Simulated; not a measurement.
Born–Oppenheimer molecular dynamics of C2H7FN2 (12 atoms, charge 0, multiplicity 1). It starts from a relaxed structure.

Computed with RKS B3LYP-D4/STO-3G.

* ensemble: NVE (velocity Verlet)
* time step: 0.5 fs
* steps asked: 500
* starting velocities drawn for: 100 K
* masses: H 2.014 u
* seed: 521329

Frames 2.5 fs apart, positions in Å, forces in eV/Å.

Velocities at 130.0 fs (Å/ps):

```
N -0.36 -0.93 0.07
C 0.44 0.49 -2.02
C 1.16 -2.61 0.21
N 0.29 -0.18 0.71
F -1.65 1.48 -0.12
H -0.22 1.41 0.81
H 1.28 6.95 1.92
H -2.81 -5.53 -1.72
H 3.70 2.25 1.25
H 2.20 -3.74 -3.89
H 6.06 2.48 2.64
H -3.73 2.61 5.49
```

```xyz
12
Properties=species:S:1:pos:R:3:forces:R:3 time_fs=130.0 energy_less_start_eV=0.089 T=31
N -1.280 -0.763 0.012 -0.35 0.78 0.21
C -0.009 -0.452 0.798 -0.25 0.47 -0.89
C 0.796 0.705 -0.009 -0.68 0.56 0.89
N 0.359 0.786 -1.454 0.09 -0.52 -0.34
F 0.569 1.973 0.598 -0.13 -0.55 -0.16
H -2.029 -0.096 0.393 0.51 -0.21 -0.29
H -1.640 -1.688 0.353 0.07 -0.50 0.12
H 0.628 -1.349 0.815 -0.04 -0.18 0.15
H -0.222 -0.099 1.820 0.13 -0.03 0.33
H 1.873 0.479 0.111 0.59 -0.15 -0.34
H 1.049 0.172 -1.983 0.11 0.16 0.06
H -0.511 0.156 -1.454 -0.04 0.18 0.25
12
Properties=species:S:1:pos:R:3:forces:R:3 time_fs=132.5 energy_less_start_eV=0.070 T=46
N -1.281 -0.763 0.012 -0.10 0.95 0.09
C -0.009 -0.450 0.792 -0.10 0.15 -0.29
C 0.798 0.700 -0.007 -0.30 0.78 0.71
N 0.360 0.785 -1.453 0.09 -0.43 -0.14
F 0.565 1.976 0.598 -0.01 -0.80 -0.20
H -2.022 -0.095 0.390 0.30 -0.06 -0.22
H -1.637 -1.681 0.360 -0.03 -0.74 0.19
H 0.619 -1.364 0.813 -0.17 0.15 0.12
H -0.210 -0.095 1.827 0.14 -0.17 -0.06
H 1.886 0.468 0.096 0.16 0.00 -0.24
H 1.064 0.181 -1.975 -0.12 0.08 0.01
H -0.520 0.165 -1.438 0.15 0.09 0.04
12
Properties=species:S:1:pos:R:3:forces:R:3 time_fs=135.0 energy_less_start_eV=0.064 T=51
N -1.283 -0.759 0.013 0.21 -0.16 0.05
C -0.009 -0.447 0.783 0.02 -0.07 0.33
C 0.798 0.699 -0.001 0.33 0.74 0.24
N 0.362 0.781 -1.453 0.07 -0.10 0.22
F 0.561 1.976 0.597 0.07 -0.86 -0.14
H -2.007 -0.096 0.382 -0.30 0.37 0.07
H -1.634 -1.693 0.372 0.14 -0.01 -0.08
H 0.606 -1.375 0.814 -0.17 0.33 0.02
H -0.195 -0.095 1.831 0.08 -0.24 -0.35
H 1.903 0.457 0.075 -0.43 0.19 -0.08
H 1.077 0.191 -1.968 -0.21 -0.11 -0.10
H -0.525 0.176 -1.420 0.18 -0.10 -0.18
12
Properties=species:S:1:pos:R:3:forces:R:3 time_fs=137.5 energy_less_start_eV=0.078 T=40
N -1.284 -0.757 0.014 0.22 -0.77 0.10
C -0.009 -0.444 0.776 0.04 -0.09 0.54
C 0.799 0.701 0.007 0.51 0.50 -0.35
N 0.363 0.778 -1.451 0.08 0.26 0.49
F 0.557 1.973 0.595 0.12 -0.70 0.00
H -2.000 -0.086 0.375 -0.50 0.39 0.19
H -1.627 -1.706 0.383 0.21 0.63 -0.27
H 0.589 -1.377 0.816 0.04 0.20 -0.08
H -0.178 -0.102 1.827 -0.06 -0.15 -0.23
H 1.909 0.452 0.051 -0.56 0.28 0.12
H 1.083 0.198 -1.963 -0.19 -0.28 -0.18
H -0.525 0.184 -1.408 0.09 -0.28 -0.33
12
Properties=species:S:1:pos:R:3:forces:R:3 time_fs=140.0 energy_less_start_eV=0.077 T=41
N -1.285 -0.756 0.016 -0.09 0.05 0.17
C -0.008 -0.442 0.772 0.02 -0.01 0.32
C 0.803 0.706 0.012 0.05 0.15 -0.81
N 0.365 0.775 -1.448 0.08 0.38 0.43
F 0.553 1.969 0.594 0.12 -0.39 0.18
H -2.006 -0.066 0.373 -0.05 -0.19 -0.02
H -1.614 -1.702 0.385 0.00 0.43 -0.14
H 0.572 -1.373 0.815 0.33 -0.10 -0.16
H -0.162 -0.114 1.816 -0.22 0.05 0.20
H 1.899 0.455 0.031 -0.11 0.22 0.31
H 1.084 0.198 -1.963 -0.18 -0.28 -0.14
H -0.522 0.185 -1.405 0.03 -0.32 -0.33
12
Properties=species:S:1:pos:R:3:forces:R:3 time_fs=142.5 energy_less_start_eV=0.091 T=30
N -1.285 -0.756 0.018 -0.15 1.18 0.04
C -0.008 -0.440 0.769 0.09 -0.05 0.13
C 0.807 0.712 0.014 -0.58 -0.22 -0.97
N 0.368 0.774 -1.443 0.01 0.20 0.03
F 0.550 1.963 0.593 0.09 0.00 0.34
H -2.014 -0.052 0.370 0.33 -0.61 -0.19
H -1.602 -1.686 0.384 -0.33 -0.28 0.15
H 0.566 -1.372 0.810 0.44 -0.20 -0.20
H -0.152 -0.123 1.811 -0.30 0.18 0.46
H 1.887 0.464 0.019 0.51 0.09 0.40
H 1.079 0.189 -1.967 -0.18 -0.12 0.01
H -0.518 0.176 -1.411 0.07 -0.17 -0.20
12
Properties=species:S:1:pos:R:3:forces:R:3 time_fs=145.0 energy_less_start_eV=0.079 T=39
N -1.286 -0.751 0.021 0.15 1.01 -0.15
C -0.007 -0.438 0.767 0.21 -0.20 0.34
C 0.808 0.717 0.011 -0.60 -0.56 -0.78
N 0.370 0.773 -1.437 -0.15 -0.09 -0.52
F 0.547 1.957 0.593 0.02 0.33 0.43
H -2.014 -0.054 0.363 0.13 -0.35 -0.05
H -1.598 -1.678 0.387 -0.40 -0.45 0.19
H 0.571 -1.376 0.799 0.27 0.04 -0.18
H -0.152 -0.128 1.818 -0.22 0.12 0.20
H 1.888 0.476 0.020 0.57 0.03 0.38
H 1.069 0.176 -1.971 -0.08 0.06 0.14
H -0.512 0.162 -1.424 0.10 0.06 0.01
12
Properties=species:S:1:pos:R:3:forces:R:3 time_fs=147.5 energy_less_start_eV=0.066 T=49
N -1.287 -0.742 0.023 0.48 -0.39 -0.21
C -0.005 -0.437 0.767 0.27 -0.29 0.65
C 0.806 0.719 0.004 0.04 -0.73 -0.31
N 0.371 0.773 -1.434 -0.28 -0.26 -0.93
F 0.544 1.952 0.594 -0.06 0.50 0.41
H -2.010 -0.065 0.354 -0.39 0.33 0.26
H -1.606 -1.681 0.395 -0.15 0.15 -0.10
H 0.585 -1.379 0.782 0.01 0.30 -0.11
H -0.157 -0.130 1.831 -0.05 -0.02 -0.25
H 1.905 0.489 0.031 -0.01 0.06 0.26
H 1.056 0.166 -1.971 0.15 0.13 0.12
H -0.503 0.150 -1.436 -0.01 0.21 0.19
12
Properties=species:S:1:pos:R:3:forces:R:3 time_fs=150.0 energy_less_start_eV=0.074 T=43
N -1.285 -0.735 0.024 0.29 -1.05 -0.12
C -0.002 -0.437 0.770 0.17 -0.20 0.56
C 0.805 0.717 -0.005 0.57 -0.57 0.31
N 0.372 0.771 -1.435 -0.24 -0.23 -1.05
F 0.541 1.949 0.597 -0.11 0.47 0.29
H -2.017 -0.068 0.353 -0.36 0.50 0.32
H -1.619 -1.679 0.400 0.08 0.52 -0.28
H 0.599 -1.373 0.763 -0.10 0.27 0.02
H -0.164 -0.132 1.837 0.10 -0.09 -0.40
H 1.922 0.504 0.050 -0.54 0.05 0.06
H 1.048 0.158 -1.968 0.37 0.10 0.00
H -0.495 0.144 -1.443 -0.23 0.20 0.29
12
Properties=species:S:1:pos:R:3:forces:R:3 time_fs=152.5 energy_less_start_eV=0.063 T=51
N -1.283 -0.731 0.024 -0.32 -0.24 0.02
C 0.002 -0.439 0.776 0.00 0.01 -0.04
C 0.806 0.713 -0.011 0.43 -0.12 0.80
N 0.372 0.768 -1.440 -0.05 -0.15 -0.89
F 0.537 1.947 0.600 -0.13 0.32 0.12
H -2.033 -0.057 0.361 0.35 0.02 0.05
H -1.629 -1.665 0.397 0.08 0.17 -0.16
H 0.611 -1.360 0.744 -0.04 -0.03 0.16
H -0.169 -0.136 1.833 0.17 -0.03 -0.09
H 1.924 0.520 0.071 -0.51 -0.08 -0.13
H 1.051 0.154 -1.964 0.37 0.06 -0.10
H -0.493 0.144 -1.441 -0.35 0.09 0.26
12
Properties=species:S:1:pos:R:3:forces:R:3 time_fs=155.0 energy_less_start_eV=0.071 T=45
N -1.282 -0.728 0.025 -0.52 0.74 0.03
C 0.006 -0.440 0.781 -0.14 0.11 -0.74
C 0.809 0.708 -0.015 -0.27 0.40 0.94
N 0.371 0.765 -1.449 0.16 -0.17 -0.53
F 0.533 1.946 0.604 -0.13 0.15 -0.03
H -2.039 -0.045 0.370 0.78 -0.31 -0.15
H -1.637 -1.645 0.390 -0.05 -0.46 0.07
H 0.621 -1.348 0.730 0.03 -0.32 0.26
H -0.168 -0.141 1.826 0.16 0.06 0.34
H 1.911 0.533 0.088 0.03 -0.26 -0.23
H 1.064 0.152 -1.964 0.12 0.05 -0.09
H -0.501 0.146 -1.432 -0.19 0.02 0.14
12
Properties=species:S:1:pos:R:3:forces:R:3 time_fs=157.5 energy_less_start_eV=0.070 T=46
N -1.282 -0.723 0.025 -0.15 0.55 -0.01
C 0.009 -0.441 0.783 -0.13 0.02 -0.89
C 0.811 0.705 -0.013 -0.84 0.73 0.72
N 0.371 0.761 -1.460 0.23 -0.19 -0.04
F 0.529 1.946 0.608 -0.12 0.04 -0.13
H -2.023 -0.041 0.376 0.45 -0.03 -0.04
H -1.647 -1.638 0.384 -0.02 -0.49 0.08
H 0.632 -1.345 0.723 -0.05 -0.32 0.29
H -0.163 -0.144 1.828 0.16 0.05 0.36
H 1.900 0.539 0.098 0.52 -0.36 -0.24
H 1.081 0.151 -1.966 -0.18 0.02 -0.03
H -0.514 0.149 -1.419 0.15 -0.01 -0.05
```

Of the whole run (250 fs, mean temperature of the second half 54 K): The conserved energy stayed within 0.033 meV per atom of its start (net change 0.015 meV per atom), so the integration is sound. The temperature averaged 0.54 of the 100 K drawn at the start: a run that starts near a minimum puts about half its kinetic energy into the potential. A run of 0.25 ps of so small a system gives no equilibrium averages. Limits of this set-up: minimal basis.

Run time: 17 min on 1 thread of Arm Neoverse V1, on a shared host, peak memory 0.19 GiB.
